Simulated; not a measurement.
Pulling on the B1–F2 bond in BF (multiplicity 1 held). Energies count from the point at 1.265 Å.


Unrestricted levels (U-) break spin symmetry where that is lower. Active spaces are followed from rest. Curves can end on different states.

Correlated levels freeze the cores.

Codes used: the program. Each number belongs to the level named beside it.

**Question.** Give the energy at R = 5.060 Å at the level U-PBE/cc-pVTZ.

**Answer.** 170.4 kcal/mol

**Question.** Give the energy at R = 5.060 Å at the level FIC-MRCISD+Q on CASSCF(10,8)/cc-pVTZ.

**Answer.** 174.8 kcal/mol

Doubts at one or more of the structures used: a spin-contaminated determinant (U-PBE/cc-pVTZ).
